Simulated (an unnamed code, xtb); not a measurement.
One start relaxed at several levels (xtb for GFN2-xTB, else the unnamed code in def2-TZVP; correlated levels with the program's default frozen cores; the unnamed code runs restricted): PH3, start shape: T-shaped.

```xyz
4

P      0.0189    -0.2633     0.2417
H      0.4613     0.6745     1.2288
H     -0.4235    -1.2011    -0.7454
H     -0.0567     0.7899    -0.7250
```
Charge 0, spin multiplicity 1.

At every level the T shape first relaxes to trigonal planar PH3 (D3h), the saddle point for pyramidal inversion. Saddle points are followed down their imaginary modes. Bonds are judged by distance (1.2 times the sum of covalent radii, 1.32 for bridging hydrogen, 1.5 where pieces are held stiffly; atoms across a flat four-ring of two O, N, S or halogen bridges, and doubly bridged s-block atoms, are not joined).

```
level             first stationary point  lowering from it (kcal/mol)                                final structure  point group  P–H bonds (Å)  lowest mode (cm⁻¹)  rough cost (core-s, shared machine)
--------  ------------------------------  ---------------------------  ---------------------------------------------  -----------  -------------  ------------------  -----------------------------------
GFN2-xTB  first-order saddle, 1236i cm⁻¹                         41.3  same bonds, pyramidal, angles summing to 277°          C3v          1.387                1132                                    -
HF        first-order saddle, 1244i cm⁻¹                         36.4  same bonds, pyramidal, angles summing to 286°          C3v          1.405                1104                                   10
MP2       first-order saddle, 1103i cm⁻¹                         33.6  same bonds, pyramidal, angles summing to 281°          C3v          1.411                1036                                   20
CCSD(T)   first-order saddle, 1115i cm⁻¹                         34.4  same bonds, pyramidal, angles summing to 281°          C3v          1.417                1035                                   60
```
